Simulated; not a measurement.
Bulk modulus B0 (GPa) of 23 elemental metals, computed with PBE (PAW) and with PBE0 (plane waves, PAW). The set holds measured phases with no doubt noted on the run or the magnetic state but for the caveats below. 1 more of the class have both values but aren't in it, for one of these reasons: built or high-temperature cells, doubts on the run or the magnetic state, unlike cells, values of zero, layered or molecular crystals. Solids without a value at one level (not run, failed, or a magnetic order lost), or held back for tests, aren't counted.

All rows, in order of the shift (worked out from unrounded values):

```json
[
 {"solid": "bcc Fe", "PBE": "197", "PBE0": "170", "shift (%)": "-13.8"},
 {"solid": "fcc Sr", "PBE": "11.6", "PBE0": "10.7", "shift (%)": "-8.1"},
 {"solid": "fcc Cu", "PBE": "141", "PBE0": "130", "shift (%)": "-7.4"},
 {"solid": "fcc Ag", "PBE": "91.5", "PBE0": "85.7", "shift (%)": "-6.4"},
 {"solid": "bcc Ta", "PBE": "194", "PBE0": "185", "shift (%)": "-4.8"},
 {"solid": "bcc Li", "PBE": "13.9", "PBE0": "13.3", "shift (%)": "-4.1"},
 {"solid": "bcc K", "PBE": "3.58", "PBE0": "3.46", "shift (%)": "-3.4"},
 {"solid": "bcc Rb", "PBE": "2.78", "PBE0": "2.70", "shift (%)": "-3.0"},
 {"solid": "bcc Ba", "PBE": "8.70", "PBE0": "8.45", "shift (%)": "-2.9"},
 {"solid": "bcc Na", "PBE": "7.77", "PBE0": "7.55", "shift (%)": "-2.8"},
 {"solid": "bcc Cs", "PBE": "1.96", "PBE0": "1.94", "shift (%)": "-0.9"},
 {"solid": "fcc Ca", "PBE": "17.4", "PBE0": "17.9", "shift (%)": "+3.4"},
 {"solid": "fcc Pd", "PBE": "168", "PBE0": "176", "shift (%)": "+4.8"},
 {"solid": "fcc Au", "PBE": "139", "PBE0": "148", "shift (%)": "+6.0"},
 {"solid": "fcc Al", "PBE": "76.9", "PBE0": "83.2", "shift (%)": "+8.2"},
 {"solid": "fcc Pt", "PBE": "248", "PBE0": "270", "shift (%)": "+9.0"},
 {"solid": "bcc W", "PBE": "303", "PBE0": "336", "shift (%)": "+10.8"},
 {"solid": "fcc Pb", "PBE": "39.2", "PBE0": "43.5", "shift (%)": "+11.1"},
 {"solid": "bcc Mo", "PBE": "259", "PBE0": "292", "shift (%)": "+12.9"},
 {"solid": "fcc Ir", "PBE": "347", "PBE0": "397", "shift (%)": "+14.4"},
 {"solid": "fcc Rh", "PBE": "257", "PBE0": "294", "shift (%)": "+14.6"},
 {"solid": "bcc V", "PBE": "182", "PBE0": "211", "shift (%)": "+15.8"},
 {"solid": "bcc Nb", "PBE": "169", "PBE0": "197", "shift (%)": "+16.3"}
]
```

The shift from PBE to PBE0 has a median of +3.4 %, and eight in ten lie between -7.2 % and +14.6 %; PBE0 is the larger in 12 of 23. Each level is at its own cell, so the shift holds the change of volume too. The k-meshes differ as well: bcc Ta, fcc Ag and fcc Pd have 14×14×14 points under PBE0 against 24×24×24 under PBE, and bcc Fe and fcc Cu 16×16×16 against 26×26×26. Single shifts can therefore hold some mesh error, above all that of bcc Ta, which falls where its neighbours in the group, bcc V and bcc Nb, rise; its sign isn't safe to read as a trend.

The program's runs of these crystals have no spin polarisation, but for bcc Fe. Meta-GGA and hybrid levels favour moments, which can bear on fcc Pd, bcc Fe, bcc V, fcc Pt, fcc Rh.

Density-functional runs with spin start from parallel moments for bcc Fe.

Spin–orbit coupling is left out, also for the solids with elements from indium on (bcc Ta, fcc Pt, bcc Ba, bcc W, fcc Ir, bcc Cs, fcc Pb, fcc Au); its size isn't shown.

Each level is taken at its own relaxed cell. The program's density-functional and Hartree–Fock values are scalar-relativistic unless marked +SOC, with PAW data made under PBE.
